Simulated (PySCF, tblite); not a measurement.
A complex of hydrogen selenide and methylamine

A gas-phase complex of hydrogen selenide and methylamine; neutral, singlet. The structure comes from a short search (6 tight-binding starts) and was relaxed by PBE0-D3(BJ)/def2-SVPD; another way of binding may lie lower. No frequency run checks that it is a minimum.

Parts: 1 = hydrogen selenide ([SeH2]), atoms 1–3; 2 = methylamine (CN), atoms 4–10.

```xyz
10

Se   -0.867   -0.076   -0.383
H     0.268   -0.174    0.539
H    -0.454    1.278   -0.811
C     0.346   -3.348    1.480
N    -0.928   -2.850    1.002
H     0.329   -4.384    1.868
H     1.084   -3.307    0.666
H     0.717   -2.697    2.284
H    -1.291   -3.409    0.237
H    -1.631   -2.836    1.732
```
(Å; atoms numbered from 1)

```
    contact  kind (by geometry)  distance (Å)  angle (°)
H3–Se1···N5      chalcogen bond         3.101        162
```

Interaction energies are complex less parts, with the parts frozen as they stand in it; counterpoise-corrected, in kcal/mol (PySCF).

(1) Give the interaction energy at each level run.

(2) What holds them together? Decompose the wB97M-D3(BJ)/def2-TZVPD energy: frozen parts, their antisymmetrised product, then relaxation.

The parts were also relaxed and run alone, at the levels used for the complex: shieldings by PBE0/pcSseg-2; core levels by delta-SCF with SCAN, pcX-2 on the ionised atom and pcseg-1 elsewhere, spin-free X2C.

(3) How do these values change when the complex forms?

Results:

(1) 
| level | interaction | superposition error removed |
| --- | --- | --- |
| wB97M-D3(BJ)/def2-TZVPD | -2.57 | -0.15 |
| PBE0-D3(BJ)/def2-TZVPD | -2.98 | -0.13 |

(2) electrostatic -5.8, Pauli repulsion +6.6, orbital relaxation -2.1, dispersion correction -1.3 kcal/mol, which sum to the value before the counterpoise correction; the Pauli term holds the exchange-correlation of the frozen density too. Of the attraction, 63 % is electrostatic, 23 % is orbital relaxation, 14 % is dispersion correction.

(3) 
```json
{"property": "H3–Se1 bond (Å)", "alone": "1.470", "in the complex": "1.479", "change": "+0.009"}
{"property": "shielding of Se1 (ppm)", "alone": "2111.9", "in the complex": "2090.6", "change": "-21.3"}
{"property": "shielding of N5 (ppm)", "alone": "244.5", "in the complex": "237.2", "change": "-7.3"}
{"property": "shielding of H3 (ppm)", "alone": "30.03", "in the complex": "30.02", "change": "-0.01"}
{"property": "C4 1s core level (eV)", "alone": "291.55", "in the complex": "291.67", "change": "+0.12"}
{"property": "N5 1s core level (eV)", "alone": "405.10", "in the complex": "405.14", "change": "+0.04"}
```

Shieldings and excitations lack spin-orbit coupling, which matters at and next to atoms heavier than Zn.

Timing: 5 timed runs behind this (inputs of 10 atoms) took 6.5 to 49 s of wall time each (median 18 s), on one thread of Arm Neoverse V1. For example: PBE0/pcSseg-2 NMR shielding in PySCF, 33 s. The hosts were shared, so the times are rough.
